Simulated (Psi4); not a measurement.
# BH2Cl (SMILES BCl): CCSD(T)/def2-TZVP, part 2 of 2

Psi4 1.11.

### 3 The triplet, same level

input.json reads:

```json
{
  "schema_name": "qcschema_input",
  "schema_version": 1,
  "molecule": {
    "schema_name": "qcschema_molecule",
    "schema_version": 2,
    "symbols": ["B", "Cl", "H", "H"],
    "geometry": [-0.22053104, 0.04100706, -0.14229638, 2.57947616, -0.74700874, 1.36287048, -2.09041504, -1.05730177, 0.45429016, -0.16365028, 1.64935296, -1.7132257],
    "molecular_charge": 0,
    "molecular_multiplicity": 3,
    "fix_symmetry": "c1",
    "fix_com": true,
    "fix_orientation": true
  },
  "driver": "energy",
  "model": {
    "method": "ccsd(t)",
    "basis": "def2-TZVP"
  },
  "keywords": {
    "reference": "uhf",
    "puream": true,
    "e_convergence": 1e-09,
    "d_convergence": 1e-08,
    "scf_type": "pk",
    "num_frozen_docc": 6,
    "maxiter": 200
  }
}
```

On the command line:

```bash
$ psi4 --qcschema input.json -n 1 --memory 1600MB
```

stdout:

```text
Psi4 1.11 release

   => Loading Basis Set <=

    Name: DEF2-TZVP
    Role: ORBITAL
    Keyword: BASIS

         ---------------------------------------------------------
                                   SCF
                              UHF Reference
                        1 Threads,   1525 MiB Core
         ---------------------------------------------------------

  ==> Geometry <==

    Molecular point group: c1
    Full point group: C1

    Geometry (in Bohr), charge = 0, multiplicity = 3:

       Center              X                  Y                   Z               Mass
    ------------   -----------------  -----------------  -----------------  -----------------
         B           -0.220531040000     0.041007060000    -0.142296380000    11.009305360000
         CL           2.579476160000    -0.747008740000     1.362870480000    34.968852682000
         H           -2.090415040000    -1.057301770000     0.454290160000     1.007825032230
         H           -0.163650280000     1.649352960000    -1.713225700000     1.007825032230

  Running in c1 symmetry.

  Rotational constants: A =      7.57570  B =      0.18728  C =      0.18278 [cm^-1]
  Rotational constants: A = 227113.77477  B =   5614.38208  C =   5479.49030 [MHz]
  Nuclear repulsion =   37.783015980830257

  Charge       = 0
  Multiplicity = 3
  Electrons    = 24
  Nalpha       = 13
  Nbeta        = 11

  ==> Algorithm <==

  SCF Algorithm Type is PK.
  DIIS enabled.
  MOM disabled.
  Fractional occupation disabled.
  Guess Type is SAD.
  Energy threshold   = 1.00e-09
  Density threshold  = 1.00e-08
  Integral threshold = 1.00e-12

  ==> Primary Basis <==

  Basis Set: DEF2-TZVP
    Blend: DEF2-TZVP
    Number of shells: 32
    Number of basis functions: 80
    Number of Cartesian functions: 90
    Spherical Harmonics?: true
    Max angular momentum: 3

  ==> Integral Setup <==

  Using in-core PK algorithm.
   Calculation information:
      Number of atoms:                   4
      Number of AO shells:              32
      Number of primitives:             59
      Number of atomic orbitals:        90
      Number of basis functions:        80

      Integral cutoff                 1.00e-12
      Number of threads:                 1

  Performing in-core PK
  Using 10500840 doubles for integral storage.
  We computed 136271 shell quartets total.
  Whereas there are 139656 unique shell quartets.

  ==> DiskJK: Disk-Based J/K Matrices <==

    J tasked:                  Yes
    K tasked:                  Yes
    wK tasked:                  No
    Memory [MiB]:             1144
    Schwarz Cutoff:          1E-12

  Minimum eigenvalue in the overlap matrix is 2.0659291433E-03.
  Reciprocal condition number of the overlap matrix is 3.7573951152E-04.
    Using symmetric orthogonalization.

  ==> Pre-Iterations <==

  SCF Guess: Superposition of Atomic Densities via on-the-fly atomic UHF (no occupation information).

   -------------------------
    Irrep   Nso     Nmo
   -------------------------
     A         80      80
   -------------------------
    Total      80      80
   -------------------------

  ==> Iterations <==

                        Total Energy        Delta E     RMS |[F,P]|

   @UHF iter SAD:  -484.83640751343717   -4.84836e+02   0.00000e+00
   @UHF iter   1:  -485.16646597604506   -3.30058e-01   2.54978e-03 ADIIS/DIIS
   @UHF iter   2:  -485.19141926886124   -2.49533e-02   1.02013e-03 ADIIS/DIIS
   @UHF iter   3:  -485.19661226803231   -5.19300e-03   4.48036e-04 ADIIS/DIIS
   @UHF iter   4:  -485.19795379416286   -1.34153e-03   1.83809e-04 ADIIS/DIIS
   @UHF iter   5:  -485.19857608962411   -6.22295e-04   1.30478e-04 ADIIS/DIIS
   @UHF iter   6:  -485.19905721352001   -4.81124e-04   1.16844e-04 ADIIS/DIIS
   @UHF iter   7:  -485.19977929009406   -7.22077e-04   1.06309e-04 ADIIS/DIIS
   @UHF iter   8:  -485.20093073137821   -1.15144e-03   5.63768e-05 DIIS
   @UHF iter   9:  -485.20120111685503   -2.70385e-04   2.48571e-05 DIIS
   @UHF iter  10:  -485.20123425379791   -3.31369e-05   1.16113e-05 DIIS
   @UHF iter  11:  -485.20123364824917    6.05549e-07   8.88539e-06 DIIS
   @UHF iter  12:  -485.20123442188054   -7.73631e-07   7.66605e-06 DIIS
   @UHF iter  13:  -485.20123579951195   -1.37763e-06   5.90622e-07 DIIS
   @UHF iter  14:  -485.20123579679694    2.71501e-09   5.76152e-07 DIIS
   @UHF iter  15:  -485.20123580332893   -6.53199e-09   2.09813e-07 DIIS
   @UHF iter  16:  -485.20123580445289   -1.12396e-09   1.74639e-08 DIIS
   @UHF iter  17:  -485.20123580445795   -5.05906e-12   1.17048e-08 DIIS
   @UHF iter  18:  -485.20123580446153   -3.58114e-12   6.64303e-09 DIIS
  Energy and wave function converged.

  ==> Post-Iterations <==

   @Spin Contamination Metric:   2.084434913E-02
   @S^2 Expected:                2.000000000E+00
   @S^2 Observed:                2.020844349E+00
   @S   Expected:                1.000000000E+00
   @S   Observed:                1.000000000E+00

    Orbital Energies [Eh]
    ---------------------

    Alpha Occupied:

       1A   -104.955778     2A    -10.681179     3A     -8.164272
       4A     -8.144468     5A     -8.143161     6A     -7.583995
       7A     -1.229174     8A     -0.749199     9A     -0.649062
      10A     -0.588341    11A     -0.572901    12A     -0.493729
      13A     -0.243492

    Alpha Virtual:

      14A      0.137973    15A      0.160214    16A      0.175271
      17A      0.221475    18A      0.225538    19A      0.288577
      20A      0.304547    21A      0.385459    22A      0.396431
[... 18 lines of this table left out ...]
      77A     11.416623    78A     11.879273    79A     15.334648
      80A     25.559302

    Beta Occupied:

[... 13 lines left out ...]
    Final Occupation by Irrep:
[... 6 lines left out ...]
  @UHF Final Energy:  -485.20123580446153
[... 3 lines left out ...]
    Nuclear Repulsion Energy =             37.7830159808302568
    One-Electron Energy =                -742.8453128605694928
    Two-Electron Energy =                 219.8610610752777461
    Total Energy =                       -485.2012358044615326
[... 23 lines left out ...]
 Dipole X            :        -39.6555941           40.4943742            0.8387801
 Dipole Y            :         11.6660025          -11.9020621           -0.2360596
 Dipole Z            :        -20.7474762           21.1983807            0.4509046
[... 20 lines left out ...]
 OEINTS: Overlap, kinetic, potential, dipole, and quadrupole integrals
[... 85 lines left out ...]
	Frozen core energy     =   -492.23760313792724
[... 7 lines left out ...]
	Size of irrep 0 of <Ab|Cd> integrals:     21.372 (MW) /    170.977 (MB)
	Total:                                    21.372 (MW) /    170.977 (MB)

	Size of irrep 0 of <IA|BC> integrals:      2.105 (MW) /     16.843 (MB)
	Total:                                     2.105 (MW) /     16.843 (MB)

	Size of irrep 0 of <ia|bc> integrals:      1.643 (MW) /     13.140 (MB)
	Total:                                     1.643 (MW) /     13.140 (MB)

	Size of irrep 0 of <Ia|Bc> integrals:      2.233 (MW) /     17.863 (MB)
	Total:                                     2.233 (MW) /     17.863 (MB)

	Size of irrep 0 of <iA|bC> integrals:      1.549 (MW) /     12.390 (MB)
	Total:                                     1.549 (MW) /     12.390 (MB)

	Size of irrep 0 of tIjAb amplitudes:       0.162 (MW) /      1.294 (MB)
	Total:                                     0.162 (MW) /      1.294 (MB)

	Nuclear Rep. energy          =     37.78301598083026
	SCF energy                   =   -485.20123580446153
	One-electron energy          =    -53.62145567117500
	Two-electron (AA) energy     =      6.58320319014098
	Two-electron (BB) energy     =      3.11566657768638
	Two-electron (AB) energy     =     13.17593725598284
	Two-electron energy          =     22.87480702381020
	Reference energy             =   -485.20123580446176

	total time  =          5 seconds =       0.08 minutes
            **************************
            *                        *
            *        CCENERGY        *
            *                        *
            **************************

    Nuclear Rep. energy (wfn)     =   37.783015980830257
    SCF energy          (wfn)     = -485.201235804461533
    Reference energy    (file100) = -485.201235804461760

    Input parameters:
    -----------------
    Wave function   =     CCSD_T
    Reference wfn   =     UHF
    Brueckner       =     No
    Memory (Mbytes) =     1600.0
    Maxiter         =    200
    R_Convergence   =     1.0e-07
    E_Convergence   =     1.0e-09
    Restart         =     Yes
    DIIS            =     Yes
    AO Basis        =     NONE
    ABCD            =     NEW
    Cache Level     =     2
    Cache Type      =     LRU
    Print Level     =     1
    Num. of threads =     1
    # Amps to Print =     10
    Print MP2 Amps? =     No
    Analyze T2 Amps =     No
    Print Pair Ener =     No
    Local CC        =     No
    SCS-MP2         =     False
    SCSN-MP2        =     False
    SCS-CCSD        =     False

MP2 correlation energy -0.2793321791767044
                Solving CC Amplitude Equations
                ------------------------------
  Iter             Energy              RMS        T1Diag      D1Diag    New D1Diag    D2Diag
  ----     ---------------------    ---------   ----------  ----------  ----------   --------
     0        -0.279332179176704    0.000e+00    0.000000    0.000000    0.000000    0.000000
     1        -0.305061189062410    9.056e-02    0.021745    0.000000    0.000000    0.000000
     2        -0.316765822859880    3.793e-02    0.032771    0.000000    0.000000    0.000000
[... 17 lines of this table left out ...]
    20        -0.321072237499320    4.189e-09    0.077031    0.000000    0.000000    0.000000

    Iterations converged.

    Largest TIA Amplitudes:
              2   6        -0.0173767437
              4   7        -0.0151644901
              2  14         0.0112824312
              3  12        -0.0097890350
              4  16         0.0087285021
              2   2        -0.0085797900
              4   0         0.0082559258
              4  26        -0.0077109435
              6  25         0.0070557122
              4   1        -0.0068333408

    Largest Tia Amplitudes:
              4   0        -0.2543140247
              2   1         0.0328600994
              4  16         0.0235211349
              2   6         0.0194073367
              4   4         0.0188342007
              4  10        -0.0185182454
              1   5         0.0165022049
              4   8        -0.0160865789
              1   9         0.0151551739
              0  13        -0.0135942052

    Largest TIJAB Amplitudes:
      3   2  11   9         0.0249284475
      3   2  15  11         0.0201421495
      6   4  12   7         0.0177084950
      6   5  15  13         0.0159660790
      6   5   6   4        -0.0138065766
      6   5  13   9        -0.0134016491
      6   4   5   4         0.0121662625
      6   4  10   7         0.0116214952
      6   5   9   3         0.0114698576
      3   2  10   8        -0.0110978983

    Largest Tijab Amplitudes:
      4   3   9   0        -0.0385299248
      4   2   1   0         0.0377592817
      4   3   7   0         0.0239129429
      4   2  11   0         0.0193263260
      4   1   9   0         0.0189953883
      4   2  13  12         0.0185892967
      4   3   2   0         0.0166296560
      4   2   6   0         0.0161503056
      4   1   5   0         0.0161035234
      4   3   3   0        -0.0160534435

    Largest TIjAb Amplitudes:
      6   4  12   0        -0.0447032220
      4   4   7   0         0.0427895701
      5   3  13   0         0.0401972676
      5   4  14   0         0.0326900841
      6   3   9   0        -0.0305219861
      6   4  10   0        -0.0291400844
      5   4   6   0        -0.0283784928
      3   2  11  13         0.0280915245
      4   4   3   0         0.0267115595
      5   4   2   0        -0.0265047901

    SCF energy       (wfn)                    = -485.201235804461533
    Reference energy (file100)                = -485.201235804461760

    Opposite-spin MP2 correlation energy      =   -0.214127153962533
    Same-spin MP2 correlation energy          =   -0.065205025214171
    Singles MP2 correlation energy            =   -0.000000000000000
    MP2 correlation energy                    =   -0.279332179176704
      * MP2 total energy                      = -485.480567983638480

    Opposite-spin CCSD correlation energy     =   -0.253565613513968
    Same-spin CCSD correlation energy         =   -0.067506623985352
    Singles CCSD correlation energy           =   -0.000000000000000
    CCSD correlation energy                   =   -0.321072237499320
      * CCSD total energy                     = -485.522308041961082

            **************************
            *                        *
            *        CCTRIPLES       *
            *                        *
            **************************

    Wave function   =    CCSD_T
    Reference wfn   =      UHF

    Nuclear Rep. energy (wfn)                =   37.783015980830257
    SCF energy          (wfn)                = -485.201235804461533
    Reference energy    (file100)            = -485.201235804461760
    CCSD energy         (file100)            =   -0.321072237499320
    Total CCSD energy   (file100)            = -485.522308041961082

    Number of ijk index combinations:
    Spin Case AAA:                                  35
    Spin Case BBB:                                  10
    Spin Case AAB:                                 105
    Spin Case ABB:                                  70
    AAA (T) energy                             =   -0.000419723127835
    BBB (T) energy                             =   -0.000309892128539
    AAB (T) energy                             =   -0.007814530967585
    ABB (T) energy                             =   -0.005979448624059
    (T) energy                                   =   -0.014523594848018
      * CCSD(T) total energy                     = -485.536831636809097

    Psi4 run time: 0:00:22.87
```

The result, in JSON:

```text
{
 "driver": "energy",
 "model": {
  "method": "ccsd(t)",
  "basis": "def2-TZVP"
 },
 "success": true,
 "return_result": -485.5368316368091,
 "properties": {
  "calcinfo_nbasis": 80,
  "calcinfo_nmo": 80,
  "calcinfo_nalpha": 13,
  "calcinfo_nbeta": 11,
  "calcinfo_natom": 4,
  "nuclear_repulsion_energy": 37.78301598083026,
  "return_energy": -485.5368316368091,
  "scf_one_electron_energy": -742.8453128605695,
  "scf_two_electron_energy": 219.86106107527775,
  "scf_dipole_moment": [0.838780052766019, -0.2360595922484272, 0.4509045606172677],
  "scf_total_energy": -485.20123580446153,
  "scf_iterations": 18,
  "mp2_same_spin_correlation_energy": -0.0652050252141709,
  "mp2_opposite_spin_correlation_energy": -0.21412715396253346,
  "mp2_singles_energy": -1.4938806175704841e-27,
  "mp2_doubles_energy": -0.2793321791767044,
  "mp2_correlation_energy": -0.2793321791767044,
  "mp2_total_energy": -485.4805679836385,
  "ccsd_same_spin_correlation_energy": -0.06750662398535173,
  "ccsd_opposite_spin_correlation_energy": -0.2535656135139681,
  "ccsd_singles_energy": -1.9466167945870772e-16,
  "ccsd_doubles_energy": -0.32107223749931985,
  "ccsd_correlation_energy": -0.32107223749932,
  "ccsd_total_energy": -485.5223080419611,
  "ccsd_iterations": 20,
  "ccsd_prt_pr_correlation_energy": -0.3355958323473378,
  "ccsd_prt_pr_total_energy": -485.5368316368091
 }
}
```

It took 24 s on 1 thread of Intel Xeon 6975P-C (Granite Rapids), shared host; peak memory 0.56 GiB.

### 4 Results

The summary covers parts 1 to 2.

Level: CCSD(T)/def2-TZVP, 6 core orbitals frozen.

```
                                                           quantity          value
                                              singlet: total energy  -485.72032 Eh
                       singlet: HOMO energy (Hartree–Fock orbitals)      -11.96 eV
                       singlet: LUMO energy (Hartree–Fock orbitals)        1.71 eV
                     singlet: HOMO–LUMO gap (Hartree–Fock orbitals)       13.67 eV
               singlet: correlation energy (6 core orbitals frozen)     -330.3 mEh
                                            singlet: (T) correction     -12.18 mEh
                                             singlet: T1 diagnostic          0.012
                                              triplet: total energy  -485.53683 Eh
triplet: HOMO energy (Hartree–Fock orbitals) (highest over α and β)       -6.63 eV
 triplet: LUMO energy (Hartree–Fock orbitals) (lowest over α and β)       -2.87 eV
               triplet: correlation energy (6 core orbitals frozen)     -335.6 mEh
                                            triplet: (T) correction     -14.52 mEh
                         triplet: ⟨S²⟩ of the reference determinant          2.021
                                             triplet: T1 diagnostic          0.077
                   vertical energy of the triplet above the singlet       4.993 eV
```

In words: At this shape the triplet lies 4.99 eV (482 kJ/mol) above the singlet. The triples (singlet) make up 3.7 % of the correlation energy. The T1 diagnostic (triplet) of 0.077 is above the customary mark for such species, so a single reference may not serve. The triples (triplet) make up 4.3 % of the correlation energy.
